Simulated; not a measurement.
Species: propane, C₃H₈, net charge 0, singlet state. SMILES: CCC
Geometry: optimised at B3LYP-D3(BJ)/def2-TZVP.

Wanted: vertical triplet-singlet gap, E(triplet) - E(singlet), in eV. Terms: no spin-orbit coupling; each state is the SCF solution reached for its charge and spin; six Cartesian d functions in 6-31G* and its kin unless marked 5d; non-relativistic; UHF or UKS for open shells; dispersion terms only where a functional's name holds one. Ab initio and DFT rows: single points at B3LYP-D3(BJ) geometries. Levels can end on unlike triplets.

```
species            coefficient  E at B3LYP/6-31G*, Eh  E at B3LYP/def2-TZVPD, Eh
-----------------  -----------  ------------------------------  ----------------------------------
charge 0, triplet           +1                      -118.77443                          -118.88800
charge 0, singlet           -1                      -119.14411                          -119.19263
```

 1 Eh = 27.2114 eV.

Q: Compute it at each level from the table.

A: 
- B3LYP/6-31G*: the sum of coefficient times E is 0.36968 Eh, or 10.060 eV. Result: 10.06 eV.
- B3LYP/def2-TZVPD: the sum of coefficient times E is 0.30463 Eh, or 8.289 eV. Result: 8.29 eV.
